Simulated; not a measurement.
K₃Sb (Fm-3m, No. 225; structure not from a measured cell) was calculated with PBE+SOC (plane waves, PAW).

Numerical settings: plane-wave cutoff 520 eV, 8×8×8 k mesh, Fermi–Dirac smearing 0.01 eV, PAW data made under PBE.

Cell (relaxed with PBEsol):

```yaml
crystal:
  lattice:
    - [0.00000, 4.19442, 4.19442]
    - [4.19442, 0.00000, 4.19442]
    - [4.19442, 4.19442, 0.00000]
  atoms:
    - { symbol: K, position: [0.50000, 0.50000, 0.50000] }
    - { symbol: K, position: [0.75000, 0.75000, 0.75000] }
    - { symbol: K, position: [0.25000, 0.25000, 0.25000] }
    - { symbol: Sb, position: [0.00000, 0.00000, 0.00000] }
```

Task: Estimate the band gap that the calculation returns.

Result: 
* **band gap**: 0.75 eV (direct)

Note: cell and atoms aren't relaxed at this level (pressure 0.9 GPa).

Computing time: about 120 core-seconds (a rough figure).
